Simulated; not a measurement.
## Rock-salt MgSe: TO phonon frequency at L by level of theory

No measured value is used here.

**Question.** Put these levels in order of the TO phonon frequency at L that they give for rock-salt MgSe, smallest first: LDA, PBE, r²SCAN.

**Answer.** PBE (178 cm⁻¹), r²SCAN (184 cm⁻¹), LDA (194 cm⁻¹)

Unless a cell is named, each level is at its own relaxed cell (LDA 19.59, PBE 20.89, r²SCAN 20.48 Å³/atom).

Each level is taken at its own relaxed cell. Cutoffs differ between the levels. The program's density-functional and Hartree–Fock values are scalar-relativistic unless marked +SOC, with PAW data made under PBE.
